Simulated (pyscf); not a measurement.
H₃C–Zn–CH₂–OH + CH₄ → H₃C–OH + H₃C–Zn–CH₃, a four-centre exchange (singlet surface; C–Zn, C–H broken, C–H, C–Zn formed). PySCF, gas phase, ωB97X-D3(BJ)/def2-SVP geometries. Energies in eV from the separated reactants.

Small-basis levels: PySCF, no dispersion term, spherical d functions. AM1 to PM7: differences of heats of formation from MOPAC, which are fitted to 298 K values and so differ in kind from electronic energies by zero-point and thermal terms. GFN2-xTB: tblite. Cost: rough CPU time at the saddle relative to B3LYP/6-31G*+LANL2DZ, from one job on a shared machine.

```tsv
level	barrier	reaction energy	cost
MP2/6-31G*+LANL2DZ	2.24	-0.09	0.1
BP86/6-31G*+LANL2DZ	1.79	-0.12	1
PBE/6-31G*+LANL2DZ	…	-0.12	1
B3LYP/STO-3G	…	0.00	1
B3LYP/6-31G*+LANL2DZ	2.07	-0.12	1
B3LYP/6-311+G**+LANL2DZ	2.11	-0.09	2
B3LYP/def2-SVP	2.17	-0.13	1.0
GFN2-xTB	1.79	-0.01	–
AM1	2.14	-0.58	–
ωB97M-D3(BJ)/def2-TZVP	…	-0.14	–
```

What belongs in the gaps?


- PBE/6-31G*+LANL2DZ, barrier: 1.71
- B3LYP/STO-3G, barrier: 2.87
- ωB97M-D3(BJ)/def2-TZVP, barrier: 2.25

Against the last row the barrier runs from -0.54 (PBE/6-31G*+LANL2DZ) to +0.62 eV (B3LYP/STO-3G). ωB97M-D3(BJ)/def2-TZVP has limits of its own. On the product side the descent ends in a complex (not fully relaxed), 0.32 eV under the separated species and 2.67 eV under the saddle at ωB97X-D3(BJ)/def2-TZVP. At the saddle there is also a short H–Zn, O–Zn contact that neither side keeps; this H is the one being transferred, which passes close to zinc. This is the saddle that the search found; another between the same sides may lie lower. In the def2 sets elements up to Kr have no core potential.
